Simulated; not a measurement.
Input file for the program: R-RI-MP2/aug-cc-pVTZ on CH2O (SMILES C=O) with ghost functions, monomers drawn apart or pushed together. Files ending in .json are basis or fitting sets from the Basis Set Exchange.

Input:
```yaml
crystal:
  periodic: [false, false, false]
  atoms:
    - {symbol: C, position_ang: [-0.36834080, 0.18367993, 4.29306278]}
    - {symbol: O, position_ang: [-0.45093370, -1.01296876, 4.23195031]}
    - {symbol: H, position_ang: [-1.26191736, 0.83143139, 4.35658294]}
    - {symbol: H, position_ang: [0.60614953, 0.70567899, 4.29335010]}
basis:
  gaussian:
    orbitals: aug-cc-pVTZ
    fitting: {mean_field: def2-universal-JKFIT, correlation: aug-cc-pVTZ-RIFIT.json}
    ghost_atoms:
      - {symbol: C, position_ang: [-0.54141864, -0.18690799, -0.15051109]}
      - {symbol: F, position_ang: [-0.44071388, 1.03880306, 0.51341912]}
      - {symbol: H, position_ang: [-0.57961257, -0.98034120, 0.59481929]}
      - {symbol: H, position_ang: [-1.45219744, -0.17877317, -0.74912557]}
      - {symbol: H, position_ang: [0.33353868, -0.30306221, -0.79000988]}
magnetization: {spin_polarized: false}
correlation: {method: mp2, electrons: outside_noble_gas}
scf: {lower_state_search: off}
```

The head of its log:

```
WARN dft: RAYON_NUM_THREADS=1 ignored (pool sized by the plan → 1); use --threads N
Functional definition: HF
these checks for a lower state are left out or cut short: stability, starts, cluster_reference, orbital_swaps, neighbouring_geometries, increment
integrals: 0.28 GiB planned
394 factors; integrals over basis functions are off by at most 9.6e-1 eV
mean field: 0.47 GiB planned
mean field evaluation 1: about -3097.7661 eV, gradient 3.2e1 eV
mean field evaluation 2: about -3098.6816 eV, gradient 2.6e1 eV
mean field evaluation 4: about -3099.7576 eV, gradient 6.3e-1 eV
mean field evaluation 8: about -3099.7606 eV, gradient 1.9e-6 eV
mean field -3099.76055975 eV, -113.9140994777 hartree, gradient 1.9e-6 eV, S^2 0.000000; 0 other end points of the search recorded, 0 dependent functions left out
2 core orbitals not correlated
654 factors; their error is unknown
reference -3099.76055975 eV, -113.9140994777 hartree; 6, 6 occupied and 291, 291 virtual orbitals, 654 factors
```

Task: Predict the final total energy.

Result: -114.3162 hartree.
